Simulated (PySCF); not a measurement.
A run for PySCF: R-B3LYP/6-31G* on CH3NO (SMILES NC=O) with ghost functions, monomers drawn apart or pushed together.

```python
from pyscf import gto, scf, dft, mp
from pyscf.data.elements import chemcore

mol = gto.M(
    atom='''
    N     1.29153407    0.83243873    4.95240464
    C     0.16767892    0.15201343    5.27657438
    O    -0.57978479   -0.37330091    4.48039601
    H     1.55027932    0.92637603    3.98260184
    H     1.87073687    1.24717051    5.66044091
    H    -0.01000219    0.11887867    6.36659954
    ghost-Ge   -0.15182131   -0.51402076   -0.00192693
    ghost-H   -1.49489666    0.14345315    0.32297864
    ghost-H    0.05049723   -0.53408449   -1.53086324
    ghost-H   -0.07597583   -1.94448337    0.53690278
    ghost-H    0.99626272    0.32648531    0.59237580
    ''',
    basis='6-31g*',
    cart=True,
    charge=0, spin=0, verbose=3, max_memory=1800)
mf = dft.RKS(mol, xc='b3lyp')
mf.conv_tol = 1e-8
mf.max_cycle = 100
mf.kernel()
if not mf.converged:
    mf = mf.newton().run(mf.mo_coeff, mf.mo_occ)
```

### Question
Predict the final total energy.

### Answer
-169.8901 hartree.
